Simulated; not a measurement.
`NC(=O)C=O` + `C=CS` → `C=CSC=O` + `NC=O`  (substitution at a C–C bond)

Isolated molecules relaxed with PBE0-D4/def2-TZVP; ΔE leaves out vibrations. CCSD(T)/CBS is the MP2 limit (def2-TZVPP, def2-QZVPP) plus CCSD(T) − MP2 in def2-TZVPP, frozen cores. This one scheme is used for every species. DFT in def2-TZVPP. One conformer a species, not always the lowest.

```json
{"species": "`NC(=O)C=O`", "BHLYP energy (Eh)": "-283.18079"}
{"species": "`C=CS`", "BHLYP energy (Eh)": "-476.76957"}
{"species": "`C=CSC=O`", "BHLYP energy (Eh)": "-590.08239"}
{"species": "`NC=O`", "BHLYP energy (Eh)": "-169.87355"}
```

Question: Work out ΔE.

Answer: ΔE = (-590.08239) + (-169.87355) − (-283.18079) − (-476.76957) = -0.00558 Eh = -0.15 eV. CCSD(T)/CBS gives -0.17 eV.

Largest T1 diagnostic among the species: 0.016.

In def2-TZVPP, CCSD(T) changes the Hartree–Fock value by −0.10 eV (the triples alone add −0.05 eV) and MP2 changes it by −0.16 eV. At CCSD(T), def2-SVP lies +0.09 eV from the extrapolated value and def2-TZVPP +0.02 eV.

Wall times of runs on species here (6 to 9 atoms): PBE0-D4/def2-TZVPP single point (4 runs), 0.3 to 4.4 s each on 2 to 4 threads; CCSD(T)/def2-QZVPP single point, 5.6 min on 4 threads. They ran on various AMD EPYC, Arm Neoverse and Intel Xeon processors. The hosts were shared, and the program was a development build.
